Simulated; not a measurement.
in.yaml

```yaml
crystal:
  periodic: [false, false, false]
  atoms:
    - {symbol: Ga, position_ang: [0.000000, 0.008471, 0.314621]}
    - {symbol: Be, position_ang: [0.000000, -0.215811, -2.263158]}
    - {symbol: H, position_ang: [0.000000, 1.343626, -1.528226]}
basis:
  gaussian: {orbitals: cc-pVDZ}
magnetization: {spin_polarized: true, initial_magnetization: 0}
correlation: {method: ccsdt_q, electrons: outside_noble_gas}
```

```sh
$ dft run in.yaml --threads 1 --pin off --events-out ev --progress --plain --max-ram 2393MiB
```

Output:

```
895 factors; integrals over basis functions are off by at most 1.5e-7 eV
mean field evaluation 1: about -52743.8627 eV, gradient 5.7e0 eV
mean field evaluation 2: about -52743.8938 eV, gradient 5.8e0 eV
mean field evaluation 4: about -52744.5383 eV, gradient 8.0e-1 eV
mean field evaluation 8: about -52744.5684 eV, gradient 1.7e-1 eV
mean field evaluation 16: about -52744.7228 eV, gradient 9.6e-1 eV
mean field evaluation 32: about -52744.6313 eV, gradient 1.2e-1 eV
mean field evaluation 64: about -52742.5012 eV, gradient 7.4e0 eV
mean field evaluation 96: about -52744.2382 eV, gradient 7.7e-6 eV
mean field evaluation 128: about -52745.0658 eV, gradient 6.3e-1 eV
mean field evaluation 160: about -52741.6862 eV, gradient 7.5e0 eV
...
mean field -52745.07567536 eV, -1938.3457791730 hartree, gradient 2.6e-6 eV, S^2 0.781923; 15 other end points of the search recorded, 0 dependent functions left out
determinant -52745.07567536 eV, -1938.3457791730 hartree, with singles and doubles -52747.86284038 eV, -1938.4482055985 hartree
determinant -52744.23818390 eV, -1938.3150019298 hartree, with singles and doubles -52746.92550804 eV, -1938.4137592704 hartree
determinant -52743.76003266 eV, -1938.2974301958 hartree, with singles and doubles -52746.79403233 eV, -1938.4089276271 hartree
determinant -52742.14367234 eV, -1938.2380300493 hartree, with singles and doubles -52744.61603427 eV, -1938.3288876747 hartree
determinant -52744.57072026 eV, -1938.3272224154 hartree, with singles and doubles -52747.97604288 eV, -1938.4523657137 hartree
15 core orbitals not correlated: weight in the atoms' cores, before any rotation towards them, 1.000 or more for the frozen orbitals, at most 0.000 for the correlated occupied ones
reference -52745.07567536 eV, -1938.3457791730 hartree; 3, 3 occupied and 28, 28 virtual orbitals, 895 factors
second order -1.90912415 eV of doubles, -0.00000000 eV of singles
...
cycle  18  -3.07992759 eV  change    5.1e-5 eV  update   3.6e-5
cycle  19  -3.07984863 eV  change    7.9e-5 eV  update   2.1e-5
cycle  20  -3.07981898 eV  change    3.0e-5 eV  update   1.0e-5
cycle  21  -3.07982199 eV  change   -3.0e-6 eV  update   5.9e-6
cycle  22  -3.07982198 eV  change    1.3e-8 eV  update   3.3e-6
cycle  23  -3.07982205 eV  change   -7.4e-8 eV  update   1.7e-6
cycle  24  -3.07982185 eV  change    2.0e-7 eV  update   9.8e-7
cycle  25  -3.07982222 eV  change   -3.7e-7 eV  update   6.2e-7
cycle  26  -3.07982327 eV  change   -1.1e-6 eV  update   4.2e-7
cycle  27  -3.07982338 eV  change   -1.1e-7 eV  update   2.5e-7
perturbative correction -0.01755497 eV, -0.0006451333 hartree
Total energy: -52748.17305371 eV, -1938.4596057280 hartree
```

The determinant's ⟨S²⟩ is 0.78 against 0.00 for a pure state. The T1 diagnostic is 0.156.

Ran on 1 thread of Arm Neoverse V2, shared host: 13 s wall, 0.16 GiB peak host memory.
